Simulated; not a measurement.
Input (wB97X/def2-TZVPD):

Input:
```yaml
crystal:
  periodic: [false, false, false]
  atoms:
    - {symbol: Al, position_ang: [-0.08848961, 0.15669812, 0.36540634]}
    - {symbol: F, position_ang: [-1.32578174, -0.90602136, -0.15113852]}
    - {symbol: F, position_ang: [0.07325047, 1.39829894, -0.80050560]}
    - {symbol: F, position_ang: [1.38034959, -0.71861932, 0.42383495]}
basis:
  gaussian:
    orbitals: def2-TZVPD
hamiltonian:
  xc: {name: wB97X}
total_charge: -1
magnetization: {spin_polarized: true, initial_magnetization: 1}
```

Output:

```
WARN dft: RAYON_NUM_THREADS=1 ignored (pool sized by the plan → 1); use --threads N
Functional definition: wB97X
integrals: 0.10 GiB planned
864 factors; their error is unknown
integrals: 0.13 GiB planned
237 factors; integrals over basis functions are off by at most 1.8e-5 eV
mean field: 1.06 GiB planned
mean field evaluation 1: about -14755.7763 eV, gradient 1.1e1 eV
mean field evaluation 2: about -14756.3707 eV, gradient 1.1e1 eV
mean field evaluation 4: about -14756.7185 eV, gradient 6.6e-1 eV
mean field evaluation 8: about -14756.7505 eV, gradient 2.4e-2 eV
mean field evaluation 16: about -14756.7505 eV, gradient 8.4e-5 eV
mean field -14756.75051416 eV, -542.3005789107 hartree, gradient 8.4e-5 eV, S^2 0.750602; 0 other end points of the search recorded, 0 dependent functions left out
reference -14756.75050106 eV, -542.3005784293 hartree; 21, 20 occupied and 142, 143 virtual orbitals, 864 factors
Total energy: -14756.75050106 eV, -542.3005784293 hartree
```
